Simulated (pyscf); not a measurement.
**Atom transfer: Cl–Cl (SMILES ClCl) + CH₃• (SMILES [CH3]) -> H₃C–Cl (SMILES CCl) + Cl• (SMILES [Cl])**

Gas phase, doublet surface, charge 0. Bonds broken: Cl1–Cl2. Bonds formed: Cl1–C3. Structures and frequencies: ωB97X-D3(BJ)/def2-SVP in PySCF. Correlated levels are frozen-core, on RHF or UHF. ΔMP2 is the change of the MP2 total energy from the triple- to the quadruple-zeta basis.

Transition state (Å):

```xyz
6

Cl     0.0936    -0.3394     1.3538
Cl    -1.2976     1.3026     1.8003
C     -1.1773    -0.3200    -0.7748
H     -2.1581    -0.5176    -0.3387
H     -0.6501    -1.1385    -1.2704
H     -0.9344     0.7058    -1.0571
```

One imaginary mode, 1076i cm⁻¹; descent along it reached the two sides named, in the forms told below.

```json
[
 {"bond": "Cl1–Cl2", "change": "breaks", "reactant side (Å)": "2.021", "saddle": "2.198", "product side": "2.7"},
 {"bond": "Cl1–C3", "change": "forms", "reactant side (Å)": "3.6", "saddle": "2.479", "product side": "1.783"}
]
```

Electronic energies relative to the separated reactants (kcal/mol):

```json
[
 {"level": "ωB97X-D3(BJ)/def2-TZVP", "barrier": "17.2", "reaction energy": "-30.4", "reverse barrier": "47.6"},
 {"level": "r²SCAN/def2-TZVP", "barrier": "9.6", "reaction energy": "-24.9", "reverse barrier": "34.5"},
 {"level": "B3LYP-D3(BJ)/def2-TZVP", "barrier": "9.8", "reaction energy": "-27.7", "reverse barrier": "37.5"},
 {"level": "PBE0-D3(BJ)/def2-TZVP", "barrier": "12.8", "reaction energy": "-28.1", "reverse barrier": "40.9"},
 {"level": "M06-2X/def2-TZVP", "barrier": "16.4", "reaction energy": "-29.6", "reverse barrier": "46.0"},
 {"level": "ωB97M-D3(BJ)/def2-TZVP", "barrier": "17.3", "reaction energy": "-29.2", "reverse barrier": "46.5"},
 {"level": "HF/def2-TZVP", "barrier": "29.9", "reaction energy": "-35.7", "reverse barrier": "65.6"},
 {"level": "MP2/def2-QZVPP", "barrier": "25.0", "reaction energy": "-30.6", "reverse barrier": "55.6"},
 {"level": "CCSD/def2-TZVPP", "barrier": "20.7", "reaction energy": "-32.3", "reverse barrier": "52.9"},
 {"level": "CCSD(T)/def2-TZVPP", "barrier": "18.3", "reaction energy": "-31.3", "reverse barrier": "49.7"},
 {"level": "CCSD(T)/def2-TZVPP + ΔMP2(QZVPP)", "barrier": "18.9", "reaction energy": "-29.8", "reverse barrier": "48.6"}
]
```

With CCSD(T)/def2-TZVPP + ΔMP2(QZVPP) energies and thermal terms (ideal gas, 1 atm, RRHO with modes under 100 cm⁻¹ raised to 100, one conformer, R ln 2 for rigid chiral ones), in kcal/mol:

| T (K) | ΔH‡ | ΔG‡ | ΔH | ΔG |
|---|---|---|---|---|
| 298 | 20.1 | 27.9 | -26.1 | -24.3 |
| 600 | 20.0 | 35.9 | -26.7 | -22.1 |
| 900 | 20.1 | 43.9 | -26.7 | -19.8 |
| 1200 | 20.3 | 51.8 | -26.5 | -17.6 |

On the product side the descent ends in what is likely a three-electron adduct, which functionals tend to overbind, 6.4 kcal/mol under the separated species and 53.9 kcal/mol under the saddle at ωB97X-D3(BJ)/def2-TZVP. This is the saddle that the search found; another between the same sides may lie lower. The angle at the transferred Cl is 81°: a side-on saddle, likely not the lowest. The CCSD(T) − MP2 part came from the unnamed code, without density fitting, on the same reference. A UHF reference is spin-contaminated (<S²> up to 0.93), which harms MP2 most. Left out: orbital degeneracy and the spin-orbit lowering of Cl.
